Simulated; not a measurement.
## Molecular dynamics of F2H2Si

Input file:

```yaml
crystal:
  periodic: [false, false, false]
  atoms:
    - { symbol: Si, position_ang: [0.008912, 0.014946, -0.011885] }
    - { symbol: F, position_ang: [-0.00076, -0.001498, 1.588877] }
    - { symbol: H, position_ang: [1.410756, -0.028903, -0.480482] }
    - { symbol: H, position_ang: [-0.729912, 1.207002, -0.480724] }
    - { symbol: F, position_ang: [-0.748796, -1.297547, -0.527687] }
basis:
  gaussian: { orbitals: "6-31G*" }
hamiltonian:
  xc: b3lyp
  dispersion: d4
md:
  timestep: 0.5
  n_steps: 166
  ensemble: nvt_nose_hoover
  temperature: 400.0
  initial_velocities: maxwell_boltzmann
  seed: 986430
  nose_hoover: { tau: 100.0, chain_length: 3 }
```

Command:

```bash
$ dft run input.yaml --threads 1 --pin off --max-ram 2048MiB --backend cpu --events-out ev --progress --plain --runs-dir out
```

It starts from a relaxed structure.

Output, in part (one step line in 2, the closing report, with atoms numbered from 0):

```
md step     0: t =     0.00 fs  T =   400.0 K  F+E_penalty+E_count = -13346.99832766 eV  E_kin = 0.155112 eV  conserved = -13346.84321566 eV  (24 SCF iters)
md step     2: t =     1.00 fs  T =   372.7 K  F+E_penalty+E_count = -13346.98768516 eV  E_kin = 0.144536 eV  conserved = -13346.84314971 eV  (20 SCF iters)
md step     4: t =     2.00 fs  T =   304.4 K  F+E_penalty+E_count = -13346.96095003 eV  E_kin = 0.118034 eV  conserved = -13346.84291804 eV  (22 SCF iters)
md step     6: t =     3.00 fs  T =   231.2 K  F+E_penalty+E_count = -13346.93233059 eV  E_kin = 0.089643 eV  conserved = -13346.84269693 eV  (20 SCF iters)
md step     8: t =     4.00 fs  T =   186.7 K  F+E_penalty+E_count = -13346.91503779 eV  E_kin = 0.072381 eV  conserved = -13346.84267694 eV  (20 SCF iters)
md step    10: t =     5.00 fs  T =   174.5 K  F+E_penalty+E_count = -13346.91046129 eV  E_kin = 0.067656 eV  conserved = -13346.84284325 eV  (20 SCF iters)
md step    12: t =     6.00 fs  T =   170.1 K  F+E_penalty+E_count = -13346.90889609 eV  E_kin = 0.065953 eV  conserved = -13346.84300613 eV  (21 SCF iters)
md step    14: t =     7.00 fs  T =   148.0 K  F+E_penalty+E_count = -13346.90030845 eV  E_kin = 0.057376 eV  conserved = -13346.84302528 eV  (21 SCF iters)
md step    16: t =     8.00 fs  T =   103.6 K  F+E_penalty+E_count = -13346.88293959 eV  E_kin = 0.040155 eV  conserved = -13346.84290655 eV  (20 SCF iters)
md step    18: t =     9.00 fs  T =    54.1 K  F+E_penalty+E_count = -13346.86355278 eV  E_kin = 0.020961 eV  conserved = -13346.84273657 eV  (21 SCF iters)
md step    20: t =    10.00 fs  T =    25.6 K  F+E_penalty+E_count = -13346.85238756 eV  E_kin = 0.009938 eV  conserved = -13346.84260761 eV  (20 SCF iters)
md step    22: t =    11.00 fs  T =    38.5 K  F+E_penalty+E_count = -13346.85733699 eV  E_kin = 0.014922 eV  conserved = -13346.84258618 eV  (17 SCF iters)
md step    24: t =    12.00 fs  T =    95.8 K  F+E_penalty+E_count = -13346.87965854 eV  E_kin = 0.037167 eV  conserved = -13346.84269570 eV  (20 SCF iters)
md step    26: t =    13.00 fs  T =   180.4 K  F+E_penalty+E_count = -13346.91255371 eV  E_kin = 0.069937 eV  conserved = -13346.84289829 eV  (20 SCF iters)
md step    28: t =    14.00 fs  T =   260.5 K  F+E_penalty+E_count = -13346.94367614 eV  E_kin = 0.100998 eV  conserved = -13346.84309459 eV  (21 SCF iters)
md step    30: t =    15.00 fs  T =   306.4 K  F+E_penalty+E_count = -13346.96138261 eV  E_kin = 0.118819 eV  conserved = -13346.84316097 eV  (21 SCF iters)
md step    32: t =    16.00 fs  T =   309.2 K  F+E_penalty+E_count = -13346.96214991 eV  E_kin = 0.119915 eV  conserved = -13346.84303550 eV  (21 SCF iters)
md step    34: t =    17.00 fs  T =   288.8 K  F+E_penalty+E_count = -13346.95381563 eV  E_kin = 0.112005 eV  conserved = -13346.84281329 eV  (20 SCF iters)
md step    36: t =    18.00 fs  T =   278.6 K  F+E_penalty+E_count = -13346.94955950 eV  E_kin = 0.108052 eV  conserved = -13346.84270597 eV  (20 SCF iters)
md step    38: t =    19.00 fs  T =   294.6 K  F+E_penalty+E_count = -13346.95566428 eV  E_kin = 0.114249 eV  conserved = -13346.84281952 eV  (21 SCF iters)
md step    40: t =    20.00 fs  T =   320.1 K  F+E_penalty+E_count = -13346.96550526 eV  E_kin = 0.124109 eV  conserved = -13346.84302821 eV  (21 SCF iters)
md step    42: t =    21.00 fs  T =   323.0 K  F+E_penalty+E_count = -13346.96652371 eV  E_kin = 0.125263 eV  conserved = -13346.84313819 eV  (21 SCF iters)
md step    44: t =    22.00 fs  T =   285.1 K  F+E_penalty+E_count = -13346.95150571 eV  E_kin = 0.110540 eV  conserved = -13346.84308132 eV  (21 SCF iters)
md step    46: t =    23.00 fs  T =   213.1 K  F+E_penalty+E_count = -13346.92323633 eV  E_kin = 0.082639 eV  conserved = -13346.84291357 eV  (22 SCF iters)
md step    48: t =    24.00 fs  T =   132.4 K  F+E_penalty+E_count = -13346.89160954 eV  E_kin = 0.051341 eV  conserved = -13346.84272929 eV  (21 SCF iters)
md step    50: t =    25.00 fs  T =    71.7 K  F+E_penalty+E_count = -13346.86786659 eV  E_kin = 0.027805 eV  conserved = -13346.84261073 eV  (21 SCF iters)
md step    52: t =    26.00 fs  T =    49.8 K  F+E_penalty+E_count = -13346.85930946 eV  E_kin = 0.019305 eV  conserved = -13346.84260944 eV  (20 SCF iters)
md step    54: t =    27.00 fs  T =    66.9 K  F+E_penalty+E_count = -13346.86601342 eV  E_kin = 0.025949 eV  conserved = -13346.84272759 eV  (20 SCF iters)
md step    56: t =    28.00 fs  T =   104.8 K  F+E_penalty+E_count = -13346.88079908 eV  E_kin = 0.040653 eV  conserved = -13346.84290282 eV  (22 SCF iters)
md step    58: t =    29.00 fs  T =   136.9 K  F+E_penalty+E_count = -13346.89322648 eV  E_kin = 0.053102 eV  conserved = -13346.84302216 eV  (21 SCF iters)
md step    60: t =    30.00 fs  T =   146.0 K  F+E_penalty+E_count = -13346.89653894 eV  E_kin = 0.056627 eV  conserved = -13346.84298239 eV  (21 SCF iters)
md step    62: t =    31.00 fs  T =   139.4 K  F+E_penalty+E_count = -13346.89358858 eV  E_kin = 0.054046 eV  conserved = -13346.84279345 eV  (20 SCF iters)
md step    64: t =    32.00 fs  T =   145.7 K  F+E_penalty+E_count = -13346.89570578 eV  E_kin = 0.056514 eV  conserved = -13346.84262835 eV  (20 SCF iters)
md step    66: t =    33.00 fs  T =   189.4 K  F+E_penalty+E_count = -13346.91246840 eV  E_kin = 0.073459 eV  conserved = -13346.84267196 eV  (20 SCF iters)
md step    68: t =    34.00 fs  T =   263.9 K  F+E_penalty+E_count = -13346.94124103 eV  E_kin = 0.102323 eV  conserved = -13346.84289981 eV  (21 SCF iters)
md step    70: t =    35.00 fs  T =   334.7 K  F+E_penalty+E_count = -13346.96847453 eV  E_kin = 0.129780 eV  conserved = -13346.84311153 eV  (21 SCF iters)
md step    72: t =    36.00 fs  T =   368.3 K  F+E_penalty+E_count = -13346.98104044 eV  E_kin = 0.142813 eV  conserved = -13346.84316262 eV  (21 SCF iters)
md step    74: t =    37.00 fs  T =   354.5 K  F+E_penalty+E_count = -13346.97507137 eV  E_kin = 0.137483 eV  conserved = -13346.84306081 eV  (21 SCF iters)
md step    76: t =    38.00 fs  T =   307.5 K  F+E_penalty+E_count = -13346.95617025 eV  E_kin = 0.119245 eV  conserved = -13346.84289350 eV  (21 SCF iters)
md step    78: t =    39.00 fs  T =   252.7 K  F+E_penalty+E_count = -13346.93435320 eV  E_kin = 0.097994 eV  conserved = -13346.84275050 eV  (20 SCF iters)
md step    80: t =    40.00 fs  T =   212.6 K  F+E_penalty+E_count = -13346.91838412 eV  E_kin = 0.082438 eV  conserved = -13346.84269514 eV  (20 SCF iters)
md step    82: t =    41.00 fs  T =   196.0 K  F+E_penalty+E_count = -13346.91168962 eV  E_kin = 0.076010 eV  conserved = -13346.84275052 eV  (21 SCF iters)
md step    84: t =    42.00 fs  T =   194.5 K  F+E_penalty+E_count = -13346.91092431 eV  E_kin = 0.075428 eV  conserved = -13346.84288514 eV  (20 SCF iters)
md step    86: t =    43.00 fs  T =   187.7 K  F+E_penalty+E_count = -13346.90807040 eV  E_kin = 0.072772 eV  conserved = -13346.84301031 eV  (21 SCF iters)
md step    88: t =    44.00 fs  T =   157.3 K  F+E_penalty+E_count = -13346.89601369 eV  E_kin = 0.061014 eV  conserved = -13346.84301260 eV  (21 SCF iters)
md step    90: t =    45.00 fs  T =   105.0 K  F+E_penalty+E_count = -13346.87531605 eV  E_kin = 0.040726 eV  conserved = -13346.84283855 eV  (21 SCF iters)
md step    92: t =    46.00 fs  T =    58.5 K  F+E_penalty+E_count = -13346.85689788 eV  E_kin = 0.022700 eV  conserved = -13346.84259417 eV  (20 SCF iters)
md step    94: t =    47.00 fs  T =    54.9 K  F+E_penalty+E_count = -13346.85530960 eV  E_kin = 0.021304 eV  conserved = -13346.84250395 eV  (20 SCF iters)
md step    96: t =    48.00 fs  T =   107.8 K  F+E_penalty+E_count = -13346.87581158 eV  E_kin = 0.041796 eV  conserved = -13346.84267012 eV  (20 SCF iters)
md step    98: t =    49.00 fs  T =   192.5 K  F+E_penalty+E_count = -13346.90862081 eV  E_kin = 0.074641 eV  conserved = -13346.84294236 eV  (21 SCF iters)
md step   100: t =    50.00 fs  T =   267.2 K  F+E_penalty+E_count = -13346.93728569 eV  E_kin = 0.103633 eV  conserved = -13346.84310437 eV  (20 SCF iters)
md step   102: t =    51.00 fs  T =   305.0 K  F+E_penalty+E_count = -13346.95129629 eV  E_kin = 0.118283 eV  conserved = -13346.84308416 eV  (21 SCF iters)
md step   104: t =    52.00 fs  T =   306.4 K  F+E_penalty+E_count = -13346.95102581 eV  E_kin = 0.118818 eV  conserved = -13346.84294678 eV  (21 SCF iters)
md step   106: t =    53.00 fs  T =   291.3 K  F+E_penalty+E_count = -13346.94436545 eV  E_kin = 0.112968 eV  conserved = -13346.84279467 eV  (21 SCF iters)
md step   108: t =    54.00 fs  T =   283.1 K  F+E_penalty+E_count = -13346.94046153 eV  E_kin = 0.109786 eV  conserved = -13346.84271169 eV  (21 SCF iters)
md step   110: t =    55.00 fs  T =   294.7 K  F+E_penalty+E_count = -13346.94433226 eV  E_kin = 0.114277 eV  conserved = -13346.84274312 eV  (24 SCF iters)
md step   112: t =    56.00 fs  T =   321.0 K  F+E_penalty+E_count = -13346.95394981 eV  E_kin = 0.124462 eV  conserved = -13346.84288124 eV  (21 SCF iters)
md step   114: t =    57.00 fs  T =   340.2 K  F+E_penalty+E_count = -13346.96079862 eV  E_kin = 0.131905 eV  conserved = -13346.84305707 eV  (21 SCF iters)
md step   116: t =    58.00 fs  T =   325.3 K  F+E_penalty+E_count = -13346.95434740 eV  E_kin = 0.126146 eV  conserved = -13346.84315236 eV  (21 SCF iters)
md step   118: t =    59.00 fs  T =   262.9 K  F+E_penalty+E_count = -13346.92936306 eV  E_kin = 0.101960 eV  conserved = -13346.84305740 eV  (22 SCF iters)
md step   120: t =    60.00 fs  T =   169.3 K  F+E_penalty+E_count = -13346.89226020 eV  E_kin = 0.065657 eV  conserved = -13346.84278034 eV  (21 SCF iters)
md step   122: t =    61.00 fs  T =    87.5 K  F+E_penalty+E_count = -13346.85995136 eV  E_kin = 0.033921 eV  conserved = -13346.84251821 eV  (20 SCF iters)
md step   124: t =    62.00 fs  T =    57.2 K  F+E_penalty+E_count = -13346.84803356 eV  E_kin = 0.022193 eV  conserved = -13346.84250199 eV  (21 SCF iters)
md step   126: t =    63.00 fs  T =    81.9 K  F+E_penalty+E_count = -13346.85763383 eV  E_kin = 0.031745 eV  conserved = -13346.84272532 eV  (20 SCF iters)
md step   128: t =    64.00 fs  T =   128.4 K  F+E_penalty+E_count = -13346.87561665 eV  E_kin = 0.049777 eV  conserved = -13346.84295863 eV  (22 SCF iters)
md step   130: t =    65.00 fs  T =   159.9 K  F+E_penalty+E_count = -13346.88752428 eV  E_kin = 0.062022 eV  conserved = -13346.84302316 eV  (21 SCF iters)
md step   132: t =    66.00 fs  T =   163.9 K  F+E_penalty+E_count = -13346.88849698 eV  E_kin = 0.063559 eV  conserved = -13346.84291945 eV  (22 SCF iters)
md step   134: t =    67.00 fs  T =   154.1 K  F+E_penalty+E_count = -13346.88405300 eV  E_kin = 0.059743 eV  conserved = -13346.84274894 eV  (21 SCF iters)
md step   136: t =    68.00 fs  T =   156.2 K  F+E_penalty+E_count = -13346.88428209 eV  E_kin = 0.060554 eV  conserved = -13346.84261870 eV  (20 SCF iters)
md step   138: t =    69.00 fs  T =   190.6 K  F+E_penalty+E_count = -13346.89711852 eV  E_kin = 0.073921 eV  conserved = -13346.84260150 eV  (21 SCF iters)
md step   140: t =    70.00 fs  T =   260.4 K  F+E_penalty+E_count = -13346.92359362 eV  E_kin = 0.100962 eV  conserved = -13346.84271869 eV  (20 SCF iters)
md step   142: t =    71.00 fs  T =   346.8 K  F+E_penalty+E_count = -13346.95639445 eV  E_kin = 0.134491 eV  conserved = -13346.84293084 eV  (20 SCF iters)
md step   144: t =    72.00 fs  T =   416.5 K  F+E_penalty+E_count = -13346.98244040 eV  E_kin = 0.161529 eV  conserved = -13346.84313825 eV  (21 SCF iters)
md step   146: t =    73.00 fs  T =   437.3 K  F+E_penalty+E_count = -13346.98919566 eV  E_kin = 0.169563 eV  conserved = -13346.84320977 eV  (21 SCF iters)
md step   148: t =    74.00 fs  T =   398.5 K  F+E_penalty+E_count = -13346.97267079 eV  E_kin = 0.154512 eV  conserved = -13346.84306116 eV  (21 SCF iters)
md step   150: t =    75.00 fs  T =   323.3 K  F+E_penalty+E_count = -13346.94209756 eV  E_kin = 0.125374 eV  conserved = -13346.84277017 eV  (21 SCF iters)
md step   152: t =    76.00 fs  T =   255.7 K  F+E_penalty+E_count = -13346.91476520 eV  E_kin = 0.099149 eV  conserved = -13346.84258057 eV  (20 SCF iters)
md step   154: t =    77.00 fs  T =   224.3 K  F+E_penalty+E_count = -13346.90189938 eV  E_kin = 0.086977 eV  conserved = -13346.84265591 eV  (21 SCF iters)
md step   156: t =    78.00 fs  T =   219.0 K  F+E_penalty+E_count = -13346.89935858 eV  E_kin = 0.084939 eV  conserved = -13346.84287846 eV  (21 SCF iters)
md step   158: t =    79.00 fs  T =   206.6 K  F+E_penalty+E_count = -13346.89396724 eV  E_kin = 0.080130 eV  conserved = -13346.84301038 eV  (22 SCF iters)
md step   160: t =    80.00 fs  T =   165.1 K  F+E_penalty+E_count = -13346.87716044 eV  E_kin = 0.064019 eV  conserved = -13346.84295139 eV  (21 SCF iters)
md step   162: t =    81.00 fs  T =   100.9 K  F+E_penalty+E_count = -13346.85161485 eV  E_kin = 0.039122 eV  conserved = -13346.84276349 eV  (20 SCF iters)
md step   164: t =    82.00 fs  T =    41.8 K  F+E_penalty+E_count = -13346.82823907 eV  E_kin = 0.016192 eV  conserved = -13346.84256402 eV  (20 SCF iters)
md step   166: t =    83.00 fs  T =    18.8 K  F+E_penalty+E_count = -13346.81912871 eV  E_kin = 0.007291 eV  conserved = -13346.84245316 eV  (24 SCF iters)
Total energy: -13346.81932314 eV, -490.4865633262 hartree
Atom 0 at     0.009225     0.012441     0.009174 Å, force     0.955849    -0.609748    -1.696829 eV/Å
Atom 1 at     0.008469     0.013333     1.563654 Å, force    -0.221841    -0.283848     2.031314 eV/Å
Atom 2 at     1.519821     0.082472    -0.327483 Å, force    -1.171731    -0.327666    -0.210020 eV/Å
Atom 3 at    -0.722298     1.202875    -0.389701 Å, force    -0.303392     0.310360    -0.442217 eV/Å
Atom 4 at    -0.764678    -1.314366    -0.546542 Å, force     0.741116     0.910902     0.317753 eV/Å
Dipole moment:     0.096468     0.194283    -0.161233 e Å
```

All steps were run. The conserved energy stayed within 0.16 meV per atom of its start (net change 0.15 meV per atom), so the integration is sound. The mean temperature of the second half is 47 % below the set value. A run of 0.083 ps of so small a system gives no equilibrium averages.

The same pairs are bonded in the first frame and the last. Pairs count as bonded within 1.25 times the sum of covalent radii (0.12 Å more for H–H).

Last frame:

```xyz
5
Properties=species:S:1:pos:R:3
Si 0.009 0.012 0.009
F 0.009 0.013 1.564
H 1.520 0.083 -0.328
H -0.722 1.203 -0.390
F -0.765 -1.314 -0.546
```

The run took 3.4 min on 1 thread of AMD EPYC 7B13 (Zen 3), with other jobs on the host, peak memory 0.12 GiB.
